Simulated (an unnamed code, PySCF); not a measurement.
Reaction (SMILES): CC(C)C -> C[CH]C + [CH3] (CH3) (the C-C bond at the site shown breaks; other sites are not compared here)
Each molecule is optimised on its own at B3LYP-D3(BJ)/def2-TZVP (unnamed code).

Property: bond dissociation energy (enthalpy at 298 K, with B3LYP-D3(BJ) rigid-rotor harmonic-oscillator terms from PySCF), in kcal/mol. Cores are frozen in the correlated levels unless marked. Open shells are spin-unrestricted. No spin-orbit coupling. Non-relativistic. CBS(X,Y): correlation extrapolated as X^-3; Hartree-Fock from the larger set. The bracket is a focal-point correction in the basis named.

From measured enthalpies of formation at 298 K: 88.9 kcal/mol (CC(C)C -32.4, ATcT 1.112; C[CH]C 21.5, G2/97 table; [CH3] (CH3) 35.0, ATcT 1.112). It holds spin-orbit effects, which the calculations lack, and core correlation, which the frozen-core levels lack. This is an older compilation, not checked against later work.

```tsv
level	program	bond dissociation energy (kcal/mol)	error against measurement
PBE/def2-TZVPD	unnamed code	83.1	-5.8
B3LYP-D3(BJ)/def2-TZVPD	unnamed code + dftd3	81.9	-7.0
PBE0/6-31G*	unnamed code	86.7	-2.2
PBE0-D4/def2-TZVP	unnamed code + dftd4	84.5	-4.4
TPSSh-D3(BJ)/def2-TZVPD	PySCF + dftd3	79.9	-9.0
TPSSh/def2-TZVPD	PySCF	77.5	-11.4
HSE06-D3(BJ)/def2-TZVPD	unnamed code + dftd3	84.2	-4.7
HSE06/def2-TZVPD	unnamed code	82.9	-6.0
MP2/aug-cc-pVDZ	unnamed code	91.0	2.1
RI-MP2/cc-pVTZ	unnamed code	92.0	3.1
RI-MP2/cc-pVQZ	unnamed code	92.9	4.0
RI-MP2/CBS(cc-pVTZ,cc-pVQZ)	unnamed code	93.8	4.9
SCS-MP2/6-31G	unnamed code	79.7	-9.2
RI-MP2/CBS(cc-pVTZ,cc-pVQZ)+[CCSD(T)-MP2]/cc-pVDZ	unnamed code	89.2	0.3
RI-MP2/CBS(cc-pVTZ,cc-pVQZ)+[CCSD(T)-MP2]/cc-pVTZ	unnamed code	88.8	-0.1
```
